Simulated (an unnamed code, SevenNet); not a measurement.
**How the lattice parameter a of fluorite BaF2 moves with the method**

No measured value is used here.

| level (code) | value (Å) |
|---|---|
| SevenNet-0 | 6.274 |
| LDA (unnamed code) | 6.045 |
| BLYP (unnamed code) | 6.317 |
| PBE (unnamed code) | (withheld) |
| PBEsol (unnamed code) | (withheld) |
| RPBE (unnamed code) | (withheld) |
| PBE-D3(BJ) (unnamed code) | 6.207 |
| r²SCAN+SOC (unnamed code) | (withheld) |
| HSE06 (unnamed code) | 6.208 |
| PBE0 (unnamed code) | 6.205 |
| r²SCAN0 (unnamed code) | 6.175 |
| Hartree–Fock (unnamed code) | 6.322 |

Problem. What belongs in the gaps?

Solution. 
- PBE (unnamed code), value (Å): 6.247
- PBEsol (unnamed code), value (Å): 6.138
- RPBE (unnamed code), value (Å): 6.358
- r²SCAN+SOC (unnamed code), value (Å): 6.194

Cutoffs and k meshes differ between the levels. The unnamed code's density-functional and Hartree–Fock values are scalar-relativistic unless marked +SOC, with PAW data made under PBE.

Machine-learned potentials (SevenNet-0) are trained on DFT data: a solid inside that data is no test of them.
